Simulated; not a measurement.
Reaction: CH3O2+ (SMILES O=C[OH2+]) → CH3O2+ (SMILES [OH+]=CO)
Each species at its own B3LYP-D3(BJ)/def2-TZVP minimum, one conformer.

Total energies in hartree. UHF or UKS for unpaired electrons; spin-orbit terms are left out. Correlated methods leave the cores frozen. No relativity.

```csv
species,HF/cc-pVTZ,CCSD(T)/cc-pVTZ,HF/cc-pVQZ,CCSD(T)/cc-pVQZ,CCSD(T)/cc-pVDZ,CCSDT(Q)/cc-pVDZ
1: CH3O2+ (SMILES O=C[OH2+]),-189.10047,-189.76548,-189.11478,-189.82252,-189.57839,-189.58073
2: CH3O2+ (SMILES OC=[OH+]),-189.14072,-189.79308,-189.15488,-189.85019,-189.60405,-189.60597
```

Q: Work out the isomerisation energy (enthalpy at 298 K, B3LYP-D3(BJ) rigid-rotor harmonic-oscillator terms) in kJ/mol: take Hartree-Fock from cc-pVQZ, extrapolate the CCSD(T) correlation energy as X^-3 (X = 3, 4), and add CCSDT(Q) - CCSD(T) in cc-pVDZ. The further terms named in the bracket sum to +0.00274 hartree. 1 hartree = 2625.5 kJ/mol.

A: 
Species 1: correlation (64·(-0.70774) - 27·(-0.66501))/37 = -0.73892; step -0.00234; E1 = -189.11478 + (-0.73892) + (-0.00234) = -189.85604
Species 2: correlation (64·(-0.69531) - 27·(-0.65236))/37 = -0.72665; step -0.00192; E2 = -189.15488 + (-0.72665) + (-0.00192) = -189.88345
-1·E1 +1·E2 +0.00274 = -0.02467 hartree = -64.8 kJ/mol.
